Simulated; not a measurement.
1T (CdI2-type) PdTe2 was calculated with RPBE (plane waves, PAW).

Settings: plane-wave cutoff 520 eV, scalar-relativistic PAW data made under PBE.

Computed at the level's own relaxed cell.

### Question
Predict the equilibrium volume per atom, equilibrium lattice constant a and lattice parameter c.

### Answer

equilibrium volume per atom: 26.24 Å³/atom
equilibrium lattice constant a: 4.136 Å
lattice parameter c: 5.313 Å

Note: for a layered or molecular solid the relaxed cell lies over 5 % above the published volume, where the minimum can be shallow; the cell comes from a level without a dispersion term, which matters for the spacing of layers, chains or molecules; the volume lies 9 % above that of the published cell; the bulk modulus comes from volumes at which shape and atoms were relaxed.

Spin–orbit coupling is not included.

The program is an electronic-structure code.
